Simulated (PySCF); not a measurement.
Calculation: B3LYP-D3(BJ)/def2-TZVP // PBE0-D3(BJ)/def2-TZVP (PySCF). Isolated molecules, 0 K electronic values unless said otherwise. B3LYP has the VWN-RPA correlation part, as in Gaussian. Excitations are Tamm–Dancoff values on a coarser integration grid. The basis has no diffuse functions, so Rydberg states are missing or too high.

Reference species (SMILES): `C/C=C/C` (neutral, multiplicity 1).

The HOMO–LUMO gap comes out as 7.19 eV and the S1 excitation (TDA) comes out as 7.08 eV.

Changed species: `C=C(C)C`.

Give the shifts of the HOMO–LUMO gap and S1 excitation (TDA).

the HOMO–LUMO gap falls by 0.05 eV, to 7.14 eV; the S1 excitation (TDA) decreases by 0.26 eV, to 6.82 eV.
